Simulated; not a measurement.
From input file to script: C3H5O, SMILES C[CH]C=O.

```yaml
crystal:
  periodic: [false, false, false]
  atoms:
    - { symbol: C, position_ang: [-1.1204, 0.0776, -0.015] }
    - { symbol: C, position_ang: [0.1797, -0.6398, -0.3538] }
    - { symbol: C, position_ang: [1.3683, 0.2391, -0.119] }
    - { symbol: O, position_ang: [1.6625, 0.5966, 1.0106] }
    - { symbol: H, position_ang: [-1.218, 0.9999, -0.6261] }
    - { symbol: H, position_ang: [-1.977, -0.5905, -0.2416] }
    - { symbol: H, position_ang: [-1.1478, 0.3426, 1.0636] }
    - { symbol: H, position_ang: [0.2724, -1.5742, 0.24] }
    - { symbol: H, position_ang: [1.9804, 0.5488, -0.9588] }
magnetization:
  spin_polarized: true
  initial_magnetization: 1
basis:
  gaussian:
    orbitals: cc-pVDZ
hamiltonian:
  xc: pbe
```

`deck_c3h5o.py`
```python
"""Run C3H5O from an input written out key by key."""

import dft as az

deck = {
    "crystal": {
        "periodic": [False, False, False],
        "atoms": [
            {"symbol": "C", "position_ang": [-1.1204, 0.0776, -0.015]},
            {"symbol": "C", "position_ang": [0.1797, -0.6398, -0.3538]},
            {"symbol": "C", "position_ang": [1.3683, 0.2391, -0.119]},
            {"symbol": "O", "position_ang": [1.6625, 0.5966, 1.0106]},
            {"symbol": "H", "position_ang": [-1.218, 0.9999, -0.6261]},
            {"symbol": "H", "position_ang": [-1.977, -0.5905, -0.2416]},
            {"symbol": "H", "position_ang": [-1.1478, 0.3426, 1.0636]},
            {"symbol": "H", "position_ang": [0.2724, -1.5742, 0.24]},
            {"symbol": "H", "position_ang": [1.9804, 0.5488, -0.9588]},
        ],
    },
    "magnetization": {"spin_polarized": True, "initial_magnetization": 1},
    "basis": {"gaussian": {"orbitals": "cc-pVDZ"}},
    "hamiltonian": {"xc": "pbe"},
}
session = az.Session.from_dict(deck)
report = session.plan(threads=1).execute().report

print("reference energy %16.6f eV" % report["reference_energy_ev"])
print("total energy     %16.6f eV" % report["free_energy_ev"])
print("occupied orbitals outside the frozen core (up, down):", report["n_occupied"], " frozen:", report["n_frozen"], " virtual:", report["n_virtual"])
symbols = ["C", "C", "C", "O", "H", "H", "H", "H", "H"]
```

```console
$ python deck_c3h5o.py
reference energy     -5230.877496 eV
total energy         -5230.877496 eV
occupied orbitals outside the frozen core (up, down): [16, 15]  frozen: 0  virtual: [65, 66]
```

Reading the output:
- Total energies depend on the basis set; only differences at equal settings carry meaning.
- The geometry is a force-field or estimated start, not a minimum of this method, and the basis set is short of its limit.
- Run time: 2.9 s on 1 thread of Arm Neoverse V1, on a shared host, peak memory 0.17 GiB.

(Lines on the test bed's own set-up are left out of the output.)
